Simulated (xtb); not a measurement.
# C2H3NO2 (SMILES NC(=O)C=O) at 3 levels

Wanted: a comparison of 3 runs (GFN-FF, GFN2-xTB, GFN0-xTB) of C2H3NO2. 

Program for the calculation: xtb 6.7.1.

2 further runs of the same task are left out: 2 set aside as unsound or not needed.

### 1 The molecule

C2H3NO2 has 8 atoms, charge 0, and is taken as a singlet. SMILES: `NC(=O)C=O`. The shape was relaxed beforehand at GFN2-xTB. This is one conformer, not always the lowest.

Bond lengths: N1–C2 1.343 Å, C2–O3 1.210 Å, C2–C4 1.528 Å, C4–O5 1.200 Å, N1–H6 1.008 Å, N1–H7 1.006 Å, C4–H8 1.102 Å. Angles: N1–C2–O3 125.8°, N1–C2–C4 112.1°, O3–C2–C4 122.1°, C2–C4–O5 123.3°, C2–N1–H6 118.9°, C2–N1–H7 120.9°, C2–C4–H8 113.5°, O5–C4–H8 123.3°, H6–N1–H7 120.2°.

### 2 Energy and forces at GFN-FF (run 1)

detailed.inp

```
$chrg 0
$spin 0
$end
```

input.xyz

```xyz
8

N     -0.77806    -0.79964     0.42161
C      0.29195    -0.44624    -0.30986
O      0.97041    -1.19201    -0.97924
C      0.58418     1.05062    -0.21459
O     -0.07602     1.80975     0.43900
H     -1.26941    -0.08940     0.94102
H     -1.09006    -1.75547     0.45205
H      1.45921     1.36519    -0.80579
```

The run is started by

```
$ xtb input.xyz --grad --gfnff -I detailed.inp > xtb.out 2> xtb.err
```

The log of the run:

```text
* xtb version 6.7.1
[...]
         ::                     SUMMARY                     ::
         :::::::::::::::::::::::::::::::::::::::::::::::::::::
         :: total energy              -1.436029947624 Eh    ::
         :: gradient norm              0.050929952069 Eh/a0 ::
         ::.................................................::
         :: bond energy               -1.394726331772 Eh    ::
         :: angle energy               0.007716111165 Eh    ::
         :: torsion energy             0.000000178508 Eh    ::
         :: repulsion energy           0.095497225717 Eh    ::
         :: electrostat energy        -0.141445171971 Eh    ::
         :: dispersion energy         -0.002753911983 Eh    ::
         :: HB energy                 -0.000000810644 Eh    ::
         :: XB energy                  0.000000000000 Eh    ::
         :: bonded atm energy         -0.000317236642 Eh    ::
         :: external energy            0.000000000000 Eh    ::
         :: add. restraining           0.000000000000 Eh    ::
         :: total charge               0.000000000000 e     ::
[...]
molecular dipole:
                 x           y           z       tot (Debye)
 q only:       -0.547      -0.323       0.346       1.839
           -------------------------------------------------
          | TOTAL ENERGY               -1.436029947624 Eh   |
          | GRADIENT NORM               0.050929952069 Eh/α |
           -------------------------------------------------
########################################################################
[WARNING] Runtime exception occurred
-1- gfnff_setup: Could not read topology file.
########################################################################
[...]
```

Standard error:

```text
normal termination of xtb
```

Run time: 0.021 s. Hardware: 1 thread of AMD EPYC 9R45 (Zen 5), shared host.

### 3 Energy and forces at GFN2-xTB (run 2)

mol.coord

```
$coord
     -1.470312749622     -1.511108157200      0.796723651951  n
      0.551705542084     -0.843278944758     -0.585541088346  c
      1.833809128598     -2.252578106994     -1.850497300005  o
      1.103934538306      1.985385950780     -0.405518218810  c
     -0.143664538899      3.419937523220      0.829591658437  o
     -2.398831570683     -0.168935846363      1.778260629165  h
     -2.059911079957     -3.317351850818      0.854248804911  h
      2.757503478863      2.579835208078     -1.522714855058  h
$end
```

The run is started by

```
$ xtb mol.coord --chrg 0 --grad --gfn 2 --json -P 1 | tee xtb.out
```

The log of the run:

```text
* xtb version 6.7.1
[...]
          :  # basis functions                  23          :
[...]
          :  # electrons                        28          :
[...]
          :  Hamiltonian                  GFN2-xTB          :
[...]
          :  net charge                          0          :
          :  unpaired electrons                  0          :
[...]
   *** convergence criteria satisfied after 11 iterations ***
[...]
         ::                     SUMMARY                     ::
         :::::::::::::::::::::::::::::::::::::::::::::::::::::
         :: total energy             -16.828315341792 Eh    ::
         :: gradient norm              0.000395703634 Eh/a0 ::
         :: HOMO-LUMO gap              2.303239085710 eV    ::
         ::.................................................::
         :: SCC energy               -16.996563207215 Eh    ::
         :: -> isotropic ES            0.052878028583 Eh    ::
         :: -> anisotropic ES          0.001547210848 Eh    ::
         :: -> anisotropic XC          0.002060937845 Eh    ::
         :: -> dispersion             -0.003600643566 Eh    ::
         :: repulsion energy           0.168247865423 Eh    ::
         :: add. restraining           0.000000000000 Eh    ::
         :: total charge               0.000000000000 e     ::
         :::::::::::::::::::::::::::::::::::::::::::::::::::::
[...]
        14        2.0000           -0.4084618             -11.1148 (HOMO)
        15                         -0.3238193              -8.8116 (LUMO)
[...]
          | TOTAL ENERGY              -16.828315341792 Eh   |
          | GRADIENT NORM               0.000395703634 Eh/α |
          | HOMO-LUMO GAP               2.303239085710 eV   |
           -------------------------------------------------
[...]
```

Standard error:

```text
normal termination of xtb
```

It took 0.03 s on 1 thread of AMD EPYC 9R45 (Zen 5), shared host.

### 4 Energy and forces at GFN0-xTB (run 3)

xtb.inp

```
$chrg 0
$spin 0
$end
```

geom.xyz

```xyz
8

N     -0.77805600    -0.79964400     0.42160800
C      0.29195000    -0.44624400    -0.30985500
O      0.97041000    -1.19201300    -0.97924100
C      0.58417700     1.05062100    -0.21459100
O     -0.07602400     1.80975300     0.43900100
H     -1.26940700    -0.08939700     0.94101500
H     -1.09005800    -1.75546700     0.45204900
H      1.45920800     1.36519000    -0.80578600
```

The run is started by

```
$ xtb geom.xyz --input xtb.inp --gfn 0 --grad > out.txt 2> xtb.err
```

The log of the run:

```text
* xtb version 6.7.1
[...]
          :  # basis functions                  26          :
[...]
          :  # electrons                        28          :
[...]
 Zeroth order Hamiltonian       ...        0 min,  0.000 sec ( 17.792%)
[...]
         ::                     SUMMARY                     ::
         :::::::::::::::::::::::::::::::::::::::::::::::::::::
         :: total energy             -15.340430487428 Eh    ::
         :: gradient norm              0.020091734183 Eh/a0 ::
         :: HOMO-LUMO gap              2.254653690180 eV    ::
         ::.................................................::
         :: H0 energy                -15.336240455877 Eh    ::
         :: repulsion energy           0.163205017294 Eh    ::
         :: electrostat energy        -0.128773411471 Eh    ::
         :: -> Gsolv                   0.000000000000 Eh    ::
         ::    -> Gsasa                0.000000000000 Eh    ::
         ::    -> Gshift               0.000000000000 Eh    ::
         :: dispersion energy         -0.001700664908 Eh    ::
         :: short-range corr.         -0.036920972465 Eh    ::
         :: add. restraining           0.000000000000 Eh    ::
         :: total charge              -0.000000000000 e     ::
         :::::::::::::::::::::::::::::::::::::::::::::::::::::
[...]
        14        2.0000           -0.3886041             -10.5745 (HOMO)
        15                         -0.3057471              -8.3198 (LUMO)
[...]
          | TOTAL ENERGY              -15.340430487428 Eh   |
          | GRADIENT NORM               0.020091734183 Eh/α |
          | HOMO-LUMO GAP               2.254653690180 eV   |
           -------------------------------------------------
[...]
```

Standard error:

```text
normal termination of xtb
```

It took 0.029 s on 1 thread of AMD EPYC 9R45 (Zen 5), shared host.

### 5 All runs side by side

```csv
run,level,energy (Eh),dipole moment (D),dispersion energy (kJ/mol),largest force (eV/Å),wall time
1,GFN-FF,-1.436030,1.84,-7.23,1.820,0.021 s
2,GFN2-xTB,-16.828315,2.54,-9.45,0.014,0.03 s
3,GFN0-xTB,-15.340430,2.92,-4.47,0.554,0.029 s
```

### 6 Summary of results

| quantity | value |
| --- | --- |
| run 3: total energy | -15.34043 Eh |
| run 3: dipole moment | 2.92 D |
| run 3: HOMO energy | -10.57 eV |
| run 3: LUMO energy | -8.32 eV |
| run 3: HOMO–LUMO gap | 2.25 eV |
| run 3: dispersion energy | -4.47 kJ/mol |
| run 3: largest force on an atom | 0.554 eV/Å |
| run 3: mean polarisability (D4 model) | 43.0 bohr³ |

What this shows: The dipole moment (its size) runs from 1.84 D (GFN-FF) to 2.92 D (GFN0-xTB). Force-field and semi-empirical energies have zeros of their own, so their totals don't compare. All runs together took 0.08 s, the longest 0.03 s.
